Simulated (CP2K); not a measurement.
# CH2BN (SMILES BC#N) at GFN1-xTB

Aim: the energy change on altering one bond length of CH2BN at GFN1-xTB, from 2 runs. 

The results are computed with CP2K 2026.2.

1 further run of the same task is left out (it didn't finish). Runs told in other sessions of the task aren't counted.

### 1 Starting point

CH2BN has 5 atoms, charge 0, and is taken as a singlet. As SMILES, `BC#N`. The coordinates come from a PBE0-D4/def2-TZVP relaxation.

Bond lengths: B1–C2 1.522 Å, C2–N3 1.154 Å, B1–H4 1.189 Å, B1–H5 1.189 Å. Angles: B1–C2–N3 180.0°, C2–B1–H4 118.9°, C2–B1–H5 118.9°, H4–B1–H5 122.2°.

### 2 The energy at GFN1-xTB

File molecule.xyz:

```xyz
5

B     -0.219200     0.441300    -0.341900
C      0.352700    -0.696700     0.490700
N      0.786500    -1.559600     1.122200
H     -0.744300     0.187400    -1.377600
H     -0.125900     1.554000     0.065300
```

File gas.inp:

```
&GLOBAL
 PROJECT_NAME gas
 RUN_TYPE ENERGY
 PRINT_LEVEL MEDIUM
&END GLOBAL

&FORCE_EVAL
 METHOD Quickstep
 &DFT
  CHARGE 0
  MULTIPLICITY 1
  &QS
   METHOD XTB
   EPS_DEFAULT 1.0E-10
   &XTB
    GFN_TYPE 1
    CHECK_ATOMIC_CHARGES F
   &END XTB
  &END QS
  # no periodic images
  &POISSON
   PERIODIC NONE
   POISSON_SOLVER ANALYTIC
  &END POISSON
  # self-consistent field
  &SCF
   SCF_GUESS ATOMIC
   EPS_SCF 1.0E-07
   MAX_SCF 150
   ADDED_MOS 4
   &DIAGONALIZATION
    ALGORITHM STANDARD
   &END DIAGONALIZATION
   &MIXING
    METHOD BROYDEN_MIXING
    ALPHA 0.3
    NBUFFER 8
   &END MIXING
   &SMEAR ON
    METHOD FERMI_DIRAC
    ELECTRONIC_TEMPERATURE [K] 300
   &END SMEAR
  &END SCF
  # extra output
  &PRINT
   &MOMENTS
    PERIODIC F
    REFERENCE COM
    MAX_MOMENT 1
   &END MOMENTS
   &MO ON
    ENERGIES T
    OCCUPATION_NUMBERS T
    NDIGITS 6
    &EACH
     QS_SCF 0
    &END EACH
    ADD_LAST NUMERIC
   &END MO
   &HIRSHFELD OFF
   &END HIRSHFELD
  &END PRINT
 &END DFT
 &SUBSYS
  # box in angstrom
  &CELL
   ABC [angstrom] 11.5 13.1 12.5
   PERIODIC NONE
  &END CELL
  &TOPOLOGY
   COORD_FILE_NAME molecule.xyz
   COORD_FILE_FORMAT XYZ
   &CENTER_COORDINATES
   &END CENTER_COORDINATES
  &END TOPOLOGY
 &END SUBSYS
&END FORCE_EVAL
```

Run with:

```console
$ OMP_NUM_THREADS=1 cp2k.psmp -i gas.inp -o gas.out
```

Standard output:

```text
CP2K| version string:                                       CP2K version 2026.2
[...]
 GLOBAL| Method name                                                        CP2K
[...]
 GLOBAL| Run type                                                         ENERGY
[...]
                             - Atoms:                                          5
[...]
                             - Spherical basis functions:                     16
[...]
 Number of electrons:                                                         14
[...]
     1 NoMix/Diag. 0.30E+00    0.0     0.95100296        -7.5727902655 -7.57E+00
[...]
    20 Broy./Diag. 0.30E+00    0.0     0.00000006        -7.6998902838 -1.12E-07
  *** SCF run converged in    20 steps ***
[...]
  Fermi energy:                                                -0.37650818315787
[...]
 TB_DIPOLE| Moment [Debye]         -0.72147626       1.43552705      -1.05030964
 TB_DIPOLE| Derivative [a.u.]       0.00000000       0.00000000       0.00000000
[...]
 ENERGY| Total FORCE_EVAL ( QS ) energy [hartree]             -7.699890283761733
[...]
```

Wall time 0.36 s (1 thread of Arm Neoverse V1, shared host).

### 3 The distorted shape at the same level

File molecule.xyz:

```xyz
5

B      0.410915     0.745977     0.900929
C      0.982815    -0.392023     1.733529
N      1.416615    -1.254923     2.365029
H     -0.744300     0.187400    -1.377600
H      0.504215     1.858677     1.308129
```

File job.inp:

```
&GLOBAL
    PROJECT job
    RUN_TYPE ENERGY
    PRINT_LEVEL MEDIUM
&END GLOBAL

&FORCE_EVAL
    METHOD QS
    &DFT
        ! Quickstep
        &QS
            METHOD XTB
            EPS_DEFAULT 1.0E-10
            &XTB
                GFN_TYPE 1
                CHECK_ATOMIC_CHARGES F
            &END XTB
        &END QS
        &POISSON
            PERIODIC NONE
            POISSON_SOLVER ANALYTIC
        &END POISSON
        ! SCF settings
        &SCF
            SCF_GUESS ATOMIC
            EPS_SCF 1.0E-07
            MAX_SCF 150
            ADDED_MOS 4
            &DIAGONALIZATION
                ALGORITHM STANDARD
            &END DIAGONALIZATION
            &MIXING
                METHOD BROYDEN_MIXING
                ALPHA 0.3
                NBUFFER 8
            &END MIXING
            &SMEAR ON
                METHOD FERMI_DIRAC
                ELECTRONIC_TEMPERATURE [K] 300
            &END SMEAR
        &END SCF
        &PRINT
            &MOMENTS
                PERIODIC F
                REFERENCE COM
                MAX_MOMENT 1
            &END MOMENTS
            &MO ON
                ENERGIES T
                OCCUPATION_NUMBERS T
                NDIGITS 6
                &EACH
                    QS_SCF 0
                &END EACH
                ADD_LAST NUMERIC
            &END MO
            &HIRSHFELD OFF
            &END HIRSHFELD
        &END PRINT
    &END DFT
    &SUBSYS
        &CELL
            ABC 12.2 13.1 13.7
            PERIODIC NONE
        &END CELL
        &TOPOLOGY
            COORD_FILE_NAME molecule.xyz
            COORD_FILE_FORMAT XYZ
            &CENTER_COORDINATES
            &END CENTER_COORDINATES
        &END TOPOLOGY
    &END SUBSYS
&END FORCE_EVAL
```

Run with:

```console
$ OMP_NUM_THREADS=1 cp2k.psmp -i job.inp > job.out 2>&1
```

Standard output:

```text
CP2K| version string:                                       CP2K version 2026.2
[...]
 GLOBAL| Method name                                                        CP2K
[...]
 GLOBAL| Run type                                                         ENERGY
[...]
                             - Atoms:                                          5
[...]
                             - Spherical basis functions:                     16
[...]
 Number of electrons:                                                         14
[...]
     1 NoMix/Diag. 0.30E+00    0.0     1.73999761        -7.2640640562 -7.26E+00
[...]
    65 Broy./Diag. 0.30E+00    0.0     0.00000007        -7.5469329421  8.54E-08
  *** SCF run converged in    65 steps ***
[...]
  Fermi energy:                                                -0.38243213761090
[...]
 TB_DIPOLE| Moment [Debye]         -0.27389876       1.55012118      -0.18876342
 TB_DIPOLE| Derivative [a.u.]       0.00000000       0.00000000       0.00000000
[...]
 ENERGY| Total FORCE_EVAL ( QS ) energy [hartree]             -7.546932942111923
[...]
```

It took 0.4 s on 1 thread of Arm Neoverse V1, shared host.

### 4 What came out

At GFN1-xTB:

| quantity | value |
| --- | --- |
| first shape: total energy | -7.69989 Eh |
| first shape: dipole moment (from atomic charges alone) | 1.92 D |
| first shape: HOMO energy | -13.01 eV |
| first shape: LUMO energy | -9.33 eV |
| first shape: HOMO–LUMO gap | 3.68 eV |
| first shape: dispersion energy | -2.36 kJ/mol |
| distorted shape: total energy | -7.54693 Eh |
| distorted shape: dipole moment (from atomic charges alone) | 1.59 D |
| distorted shape: HOMO energy | -11.13 eV |
| distorted shape: LUMO energy | -9.68 eV |
| distorted shape: HOMO–LUMO gap | 1.45 eV |
| distorted shape: dispersion energy | -2.76 kJ/mol |
| energy change with the B1–H4 bond stretched from 1.189 to 2.615 Å | 4.162 eV |

**Reading.** With the B1–H4 bond stretched from 1.189 to 2.615 Å the energy rises by 4.16 eV (402 kJ/mol). The first shape isn't relaxed at this level, so the change isn't measured from a minimum. A restricted reference can't describe the breaking bond well at this length. The dipole (first shape) comes from point charges on the atoms alone, without atomic dipoles, so it is partial. The dipole (distorted shape) comes from point charges on the atoms alone, without atomic dipoles, so it is partial.
